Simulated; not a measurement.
Cost and result for the atomization energy of C$_{6}$H$_{8}$ (`CC=C=C=CC`) (14 atoms, 13 bonds).

Cartesian coordinates in Å:
```
C 1.9723 2.1027 0.9969
C 1.7133 0.6812 0.6213
C 0.5594 0.2177 0.1978
C -0.5570 -0.2159 -0.2064
C -1.7121 -0.6803 -0.6256
C -1.9729 -2.1031 -0.9948
H 1.0803 2.7157 0.8705
H 2.2996 2.1739 2.0392
H 2.7755 2.5248 0.3843
H 2.5463 -0.0142 0.7102
H -2.5458 0.0146 -0.7118
H -2.7679 -2.5250 -0.3713
H -1.0784 -2.7142 -0.8774
H -2.3127 -2.1777 -2.0328
```

Charge 0, multiplicity 1. The structure was optimised at the PBE0-D4/def2-TZVP level. It is a higher conformer; a search finds a lower one. Program: an electronic-structure code. All runs use 4 threads of an Arm Neoverse V1 on a shared host. Times are those of one run each, without the atoms' runs, and a repeat can differ threefold. Electronic energies, without spin–orbit coupling; frozen cores. CCSD(T)/CBS adds CCSD(T) − MP2 in def2-TZVPP to the MP2 limit, and its time is that of the two runs behind it. T1 = 0.013; the RHF reference is unstable towards UHF.

CCSD(T)/CBS is a level of theory with its own doubt, some kJ/mol a heavy atom from the limit and from the frozen cores, so smaller differences don't rank the functionals.

```json
{"level": "LDA (SPW92)/def2-TZVPP", "functions": "298", "wall time": "1.6 s", "atomization (kJ/mol)": "6918.0", "difference from CCSD(T)/CBS": "911.0", "per bond": "70.1"}
{"level": "revPBE-D4/def2-TZVPP", "functions": "298", "wall time": "2.5 s", "atomization (kJ/mol)": "6075.5", "difference from CCSD(T)/CBS": "68.5", "per bond": "5.3"}
{"level": "PBE-D4/def2-TZVPP (with forces)", "functions": "298", "wall time": "3.2 s", "atomization (kJ/mol)": "6225.0", "difference from CCSD(T)/CBS": "218.0", "per bond": "16.8"}
{"level": "BHLYP-D4/def2-TZVPP", "functions": "298", "wall time": "3.7 s", "atomization (kJ/mol)": "5864.8", "difference from CCSD(T)/CBS": "-142.2", "per bond": "-10.9"}
{"level": "CAM-B3LYP-D4/def2-TZVPP", "functions": "298", "wall time": "4 s", "atomization (kJ/mol)": "6052.3", "difference from CCSD(T)/CBS": "45.3", "per bond": "3.5"}
{"level": "r2SCAN-D4/def2-TZVPP (with forces)", "functions": "298", "wall time": "5.5 s", "atomization (kJ/mol)": "6068.3", "difference from CCSD(T)/CBS": "61.3", "per bond": "4.7"}
{"level": "r2SCANh-D4/def2-TZVPP", "functions": "298", "wall time": "6 s", "atomization (kJ/mol)": "6030.8", "difference from CCSD(T)/CBS": "23.8", "per bond": "1.8"}
{"level": "B2PLYP/def2-TZVPP", "functions": "298", "wall time": "8.5 s", "atomization (kJ/mol)": "5989.7", "difference from CCSD(T)/CBS": "-17.3", "per bond": "-1.3"}
{"level": "ωB97X-V/def2-TZVPP", "functions": "298", "wall time": "9 s", "atomization (kJ/mol)": "6009.3", "difference from CCSD(T)/CBS": "2.3", "per bond": "0.2"}
{"level": "CCSD(T)/def2-SVP", "functions": "124", "wall time": "14 s", "atomization (kJ/mol)": "5799.3", "difference from CCSD(T)/CBS": "-207.7", "per bond": "-16.0"}
{"level": "MP2/def2-QZVPP", "functions": "582", "wall time": "47 s", "atomization (kJ/mol)": "6055.9", "difference from CCSD(T)/CBS": "48.9", "per bond": "3.8"}
{"level": "CCSD(T)/def2-TZVPP", "functions": "298", "wall time": "19 min", "atomization (kJ/mol)": "5873.7", "difference from CCSD(T)/CBS": "-133.3", "per bond": "-10.3"}
{"level": "CCSD(T)/CBS(def2)", "functions": "–", "wall time": "19 min", "atomization (kJ/mol)": "6007.0", "difference from CCSD(T)/CBS": "0.0", "per bond": "0.0"}
```

In def2-TZVPP, CCSD(T) changes the Hartree–Fock value by +1399.4 kJ/mol (the triples alone add +99.2 kJ/mol) and MP2 changes it by +1503.5 kJ/mol; breaking electron pairs costs correlation energy, which Hartree–Fock lacks. Leaving LDA and LC-ωPBE aside and taking each functional with its dispersion term where it has one, the values spread over 360.1 kJ/mol, from BHLYP-D4 to PBE-D4. LDA lies +716.7 kJ/mol from PBE without D4, its usual overbinding. The D4 term adds +37.6 kJ/mol with B3LYP and +19.9 kJ/mol with PBE0; it sums over pairs of atoms, weighted by their polarisabilities, and B3LYP, whose exchange is more repulsive, gets the larger term.

B3LYP here is the variant with VWN-RPA as its local correlation; programs differ in this.
